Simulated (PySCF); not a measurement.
C2H6N, charge -1, singlet, at a GFN2-xTB geometry (in this run its highest filled SCF level lies above zero, so its values depend strongly on the basis, on diffuse functions most of all). Base run: TPSS/STO-3G in PySCF.

Geometry (Å):
```xyz
9

C      1.3421    -0.3034    -0.0066
C      0.1488     0.5509    -0.0045
N     -1.3072    -0.0743     0.0088
H      1.3278    -0.9763     0.8919
H      1.3163    -0.9880    -0.8961
H      0.1085     1.1927    -0.8992
H      0.1199     1.2043     0.8821
H     -1.3283    -0.6934     0.8219
H     -1.3387    -0.7039    -0.7957
```
Charge -1, spin multiplicity 1.
All else is at PySCF's defaults.
Base energy -132.69021 Eh.

Each row names what was changed in the base input (with any setting that the change needs).

```tsv
change	ΔE vs base (kcal/mol)	<S^2>	SCF cycles	outcome
base	0.000	0.000	8	converged
charge = 1; multiplicity = 1	?	0.000	11	converged
charge = -2; multiplicity = 2	456.3	0.753	12	converged
charge = -1; multiplicity = 5; reference = restricted open-shell	-	-	50	not converged
reference = unrestricted	0.000	0.000	8	converged
charge = 0; multiplicity = 4; reference = restricted open-shell	149.6	3.750	17	converged
charge = 0; multiplicity = 2	-90.4	0.754	10	converged
charge = 0; multiplicity = 4	148.7	3.755	11	converged
charge = -1; multiplicity = 5	-	-	50	not converged
charge = -1; multiplicity = 3; reference = restricted open-shell	171.9	2.000	16	converged
charge = -1; multiplicity = 3	171.5	2.002	12	converged
```

Some entries are withheld; supply them.


- charge = 1; multiplicity = 1, ΔE vs base (kcal/mol): 84.7

Open shells are given as the SCF converged; they aren't shown to be the lowest states, and a large step between rows can be another state.

All states are at the same geometry, so the differences are vertical. Another spin state of an ion may lie lower. Anions depend strongly on diffuse functions, and one that lies above the neutral species isn't bound at this level. A row whose <S^2> is well above S(S+1) is a mixture of spin states.
